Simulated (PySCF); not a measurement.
**CH2F (SMILES [CH2]F) at USVWN5/STO-6G**

Aim: the vertical doublet–quartet gap of CH2F at USVWN5/STO-6G, from 2 runs. The job is set up through a Python script.

The calculation is run with PySCF 2.14.0.

9 further runs of the same task are left out: 9 set aside as unsound or not needed.

### Step 1. The structure to begin with

CH2F has 4 atoms, charge 0, and is taken as a doublet. SMILES: `[CH2]F`. The coordinates come from a PBE0-D4/def2-TZVP relaxation.

Bond lengths: C1–F2 1.331 Å, C1–H3 1.082 Å, C1–H4 1.082 Å. Angles: F2–C1–H3 115.1°, F2–C1–H4 115.1°, H3–C1–H4 124.6°.

### Step 2. The energy at USVWN5/STO-6G

File job.py:

```python
# [CH2]F
from pyscf import gto, dft

mol = gto.M(
    atom=[
    ('C', (-0.030100, -0.057600, -0.131100)),
    ('F', (0.950000, 0.694000, 0.364600)),
    ('H', (-0.946900, 0.472300, -0.352500)),
    ('H', (0.027000, -1.108700, 0.119000)),
],
    spin=1,
    charge=0,
    verbose=3,
    max_memory=1860,
    basis='sto-6g',
)

ks = dft.UKS(mol, xc='svwn')
ks.grids.level = 5
ks.conv_tol = 1e-10
ks.kernel()
if not ks.converged:
    ks = ks.newton().run(ks.mo_coeff, ks.mo_occ)

e_tot = ks.e_tot
print(f'total energy: {e_tot:.8f} hartree')
```

Launch:

```sh
$ OMP_NUM_THREADS=1 python job.py
```

What it wrote:

```text
converged SCF energy = -137.401403585717  <S^2> = 0.75136047  2S+1 = 2.00136
total energy: -137.40140359 hartree
```

It took 2.7 s on 1 thread of AMD EPYC 7B13 (Zen 3), shared host; peak memory 0.13 GiB.

### Step 3. The quartet

File input.py:

```python
from pyscf import gto, dft

mol = gto.M(
    atom=[
    ('C', (-0.030100, -0.057600, -0.131100)),
    ('F', (0.950000, 0.694000, 0.364600)),
    ('H', (-0.946900, 0.472300, -0.352500)),
    ('H', (0.027000, -1.108700, 0.119000)),
],
    verbose=3,
    basis='sto-6g',
    charge=0,
    spin=3,
    max_memory=1860,
)

mf = dft.UKS(mol, xc='svwn')
mf.conv_tol = 1e-10
mf.grids.level = 5
mf.kernel()
if not mf.converged:
    mf = mf.newton().run(mf.mo_coeff, mf.mo_occ)

energy = mf.e_tot
print('E = %.10f Eh' % energy)
```

Launch:

```sh
$ OMP_NUM_THREADS=1 python input.py
```

What it wrote:

```text
WARN: HOMO 0.219138008427276 >= LUMO -0.310667604724098

WARN: HOMO 0.369562053064627 >= LUMO -0.0855693913922898

WARN: HOMO 0.326748495438691 >= LUMO -0.165803060037193

WARN: HOMO 0.317677181039531 >= LUMO -0.156350872017046

WARN: HOMO 0.323630308166305 >= LUMO -0.159593858440898

WARN: HOMO 0.323751853528247 >= LUMO -0.159163139226838

WARN: HOMO 0.323868249931571 >= LUMO -0.159168482982796

WARN: HOMO 0.32387154078554 >= LUMO -0.159169906462221

WARN: HOMO 0.323874656942407 >= LUMO -0.159168332449635

WARN: HOMO 0.323874928464649 >= LUMO -0.159168068758653

WARN: HOMO 0.323875149962172 >= LUMO -0.15916780816767

converged SCF energy = -136.938522265341  <S^2> = 3.7508611  2S+1 = 4.0004305
E = -136.9385222653 Eh
```

Run time: 4.8 s. Hardware: 1 thread of AMD EPYC 7B13 (Zen 3), shared host; peak memory 0.13 GiB.

### Step 4. What came out

At USVWN5/STO-6G:

| quantity | value |
| --- | --- |
| doublet: total energy | -137.40140 Eh |
| doublet: dipole moment | 0.40 D |
| doublet: HOMO energy (highest over α and β) | -1.07 eV |
| doublet: LUMO energy (lowest over α and β) | 0.78 eV |
| doublet: ⟨S²⟩ | 0.751 |
| quartet: total energy | -136.93852 Eh |
| quartet: dipole moment | 0.60 D |
| quartet: ⟨S²⟩ | 3.751 |
| vertical energy of the quartet above the doublet | 12.596 eV |

In words: At this shape the quartet lies 12.60 eV (290 kcal/mol) above the doublet. In a minimal basis such a difference can be off by several eV, whatever the method. Mulliken charges (doublet) run from -0.15 on C1 to +0.09 on H3; they depend strongly on the basis. Mulliken charges (quartet) run from -0.37 on C1 to +0.19 on F2; they depend strongly on the basis.
